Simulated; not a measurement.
System: rock-salt SrTe. Method: r²SCAN (PAW).

Numerical settings: plane-wave cutoff 500 eV, 6×6×1 k mesh (along the axes of the cell as run), gaussian smearing 0.02 eV, scalar-relativistic PAW data made under PBE.

Problem. What does this level give for the surface energy of the (100) face and ionisation potential of the slab?

Solution. 
- surface energy of the (100) face: 0.33 J/m²
- ionisation potential of the slab: 4.75 eV

The slab of 8 atoms is relaxed and unreconstructed.

Spin–orbit coupling is not included.

Computed values are for the static lattice.

The program is a first-principles code.
